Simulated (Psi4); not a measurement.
Pair of molecules, SMILES C=C with SMILES C#C (the first has 6 atoms); geometry from B3LYP-D3(BJ)/def2-TZVP, rigid monomers moved along the line of their centres of mass till C2···H9 is 2.51 Å.
(charge 0, multiplicity 1):
```xyz
10

C     -0.71717    -0.18806    -0.11772
C      0.60375    -0.08715    -0.16159
H     -1.35697     0.68497    -0.16386
H     -1.21262    -1.14800    -0.03566
H      1.24347    -0.96033    -0.11735
H      1.09922     0.87263    -0.24540
C      0.05519     0.13474     3.33854
C      0.09768     0.23352     4.53120
H      0.01751     0.04728     2.27744
H      0.13555     0.32086     5.58948
```

Calculation: SAPT0/jun-cc-pV(D+d)Z (Psi4).

Give the four SAPT terms and the total, and say what mostly holds the pair together.

electrostatics -158.6, exchange 263.1, induction -55.3, dispersion -78.4, total -29.2 meV; the largest attraction is electrostatics.
